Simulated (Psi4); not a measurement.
CHO (SMILES [CH-]=O), charge -1, singlet, at the geometry of the source list (a gas-phase anion, which may not be bound at this level); LCCD/STO-3G (Psi4).

Input for Psi4:
```
memory 2 GB

molecule mol {
-1 1
O     0.000000    0.311463    1.009260
C     0.000000    0.311463   -0.210855
H     0.000000   -0.622927   -0.798405
}

set {
  basis sto-3g
  reference rhf
}

energy('lccd')
print_variables()
```

Question: Write the output that Psi4 gives for this input, abridged.

Answer: 
```
   => Loading Basis Set <=

    Name: STO-3G
    Role: ORBITAL
    Keyword: BASIS

         ---------------------------------------------------------
                                   SCF
               by Justin Turney, Rob Parrish, Andy Simmonett
                          and Daniel G. A. Smith
                              RHF Reference
         ---------------------------------------------------------

  ==> Geometry <==

    Molecular point group: cs
    Full point group: Cs

    Geometry (in Angstrom), charge = -1, multiplicity = 1:

       Center              X                  Y                   Z               Mass
    ------------   -----------------  -----------------  -----------------  -----------------
         O           -0.032469402655    -0.567642582547     0.000000000000    15.994914619570
         C           -0.032469402655     0.652472417453     0.000000000000    12.000000000000
         H            0.901920597345     1.240022417453     0.000000000000     1.007825032230

  Running in cs symmetry.

  Rotational constants: A =     23.20911  B =      1.41243  C =      1.33141 [cm^-1]
  Rotational constants: A = 695791.59325  B =  42343.62509  C =  39914.55445 [MHz]
  Nuclear repulsion =   25.775123084387761

  Charge       = -1
  Multiplicity = 1
  Electrons    = 16
  Nalpha       = 8
  Nbeta        = 8

  ==> Algorithm <==

  SCF Algorithm Type is PK.
  DIIS enabled.
  MOM disabled.
  Fractional occupation disabled.
  Guess Type is SAD.
  Energy threshold   = 1.00e-08
  Density threshold  = 1.00e-08
  Integral threshold = 1.00e-12

  ==> Primary Basis <==

  Basis Set: STO-3G
    Blend: STO-3G
    Number of shells: 7
    Number of basis functions: 11
    Number of Cartesian functions: 11
    Spherical Harmonics?: true
    Max angular momentum: 1

  ==> Integral Setup <==

  Using in-core PK algorithm.
   Calculation information:
      Number of atoms:                   3
      Number of AO shells:               7
      Number of primitives:             21
      Number of atomic orbitals:        11
      Number of basis functions:        11

      Integral cutoff                 1.00e-12
      Number of threads:                 1

  Performing in-core PK
  Using 4422 doubles for integral storage.
  We computed 406 shell quartets total.
  Whereas there are 406 unique shell quartets.

  ==> DiskJK: Disk-Based J/K Matrices <==

    J tasked:                  Yes
    K tasked:                  Yes
    wK tasked:                  No
    Schwarz Cutoff:          1E-12

  Minimum eigenvalue in the overlap matrix is 2.5281284793E-01.
  Reciprocal condition number of the overlap matrix is 1.3334480132E-01.
    Using symmetric orthogonalization.

  ==> Pre-Iterations <==

  SCF Guess: Superposition of Atomic Densities via on-the-fly atomic UHF (no occupation information).

   -------------------------
    Irrep   Nso     Nmo
   -------------------------
     A'         9       9
     A"         2       2
   -------------------------
    Total      11      11
   -------------------------

  ==> Iterations <==

                        Total Energy        Delta E     RMS |[F,P]|

   @RHF iter SAD:  -110.38292032095936   -1.10383e+02   0.00000e+00
   @RHF iter   1:  -111.45229672235664   -1.06938e+00   2.62622e-02 DIIS/ADIIS
   @RHF iter   2:  -111.48967233575253   -3.73756e-02   1.35349e-02 DIIS/ADIIS
   @RHF iter   3:  -111.49802647414445   -8.35414e-03   1.83316e-03 DIIS/ADIIS
   @RHF iter   4:  -111.49833383876307   -3.07365e-04   3.98853e-04 DIIS/ADIIS
   @RHF iter   5:  -111.49835103598930   -1.71972e-05   1.20176e-04 DIIS/ADIIS
   @RHF iter   6:  -111.49835288884334   -1.85285e-06   2.25518e-05 DIIS
   @RHF iter   7:  -111.49835294090214   -5.20588e-08   1.86004e-06 DIIS
   @RHF iter   8:  -111.49835294122761   -3.25471e-10   2.29035e-07 DIIS
   @RHF iter   9:  -111.49835294123379   -6.18172e-12   4.54834e-08 DIIS
   @RHF iter  10:  -111.49835294123413   -3.41061e-13   4.03037e-09 DIIS
[...]
             Ap   App
    DOCC [     7,    1 ]
    NA   [     7,    1 ]
    NB   [     7,    1 ]

  @RHF Final Energy:  -111.49835294123413

   => Energetics <=

    Nuclear Repulsion Energy =             25.7751230843877615
    One-Electron Energy =                -211.6391489370791703
    Two-Electron Energy =                  74.3656729114572812
    Total Energy =                       -111.4983529412341312

Computation Completed

Properties will be evaluated at   0.000000,   0.000000,   0.000000 [a0]

Properties computed using the SCF density matrix

 Multipole Moments:

 ------------------------------------------------------------------------------------
     Multipole            Electronic (a.u.)      Nuclear  (a.u.)        Total (a.u.)
 ------------------------------------------------------------------------------------

 L = 1.  Multiply by 2.5417464519 to convert [e a0] to [Debye]
 Dipole X            :         -0.5651923            0.8453670            0.2801747
 Dipole Y            :         -1.7160065            1.1597557           -0.5562508
 Dipole Z            :          0.0000000            0.0000000            0.0000000
 Magnitude           :                                                    0.6228265

 ------------------------------------------------------------------------------------

 MINTS: Wrapper to libmints.
   by Justin Turney

   Calculation information:
      Number of threads:                 1
      Number of atoms:                   3
      Number of AO shells:               7
      Number of SO shells:               7
      Number of primitives:             21
      Number of atomic orbitals:        11
      Number of basis functions:        11

      Number of irreps:                  2
      Integral cutoff                 1.00e-12
      Number of functions per irrep: [   9    2 ]

 OEINTS: Overlap, kinetic, potential, dipole, and quadrupole integrals
         stored in file 35.

      Computed 943 non-zero two-electron integrals.
        Stored in file 33.

        ==> Transform all two-electron integrals <==

	Presorting SO-basis two-electron integrals.
	Sorting File: SO Ints (nn|nn) nbuckets = 1
	Constructing frozen core operators
	Starting first half-transformation.
	Sorting half-transformed integrals.
	First half integral transformation complete.
	Starting second half-transformation.
	Two-electron integral transformation complete.

Traceback (most recent call last):
  File "psi4", line 375, in <module>
  File "<string>", line 24, in <module>
  File "site-packages/psi4/driver/driver.py", line 533, in energy
  File "site-packages/psi4/driver/procrouting/proc.py", line 694, in select_lccd
  File "site-packages/psi4/driver/procrouting/proc.py", line 5807, in run_cepa

RuntimeError:
Fatal Error: ndocc must be less than nvirt
The most recent 5 function calls were:

psi::PsiException::PsiException(std::__cxx11::basic_string<char, std::char_traits<char>, std::allocator<char> >, char const*, int)

Printing out the relevant lines from the Psithon --> Python processed input file:
    H     0.000000   -0.622927   -0.798405
    ""","mol")
    core.IO.set_default_namespace("mol")
    core.set_global_option("BASIS", "sto-3g")
    core.set_global_option("REFERENCE", "rhf")
--> energy('lccd')
    print_variables()

!----------------------------------------------------------------------------------!
!                                                                                  !
! Fatal Error: ndocc must be less than nvirt                                       !
! The most recent 5 function calls were:                                           !
! psi::PsiException::PsiException(std::__cxx11::basic_string<char,                 !
!     std::char_traits<char>, std::allocator<char> >, char const*, int)            !
!                                                                                  !
!----------------------------------------------------------------------------------!
```

The program stopped with an error.
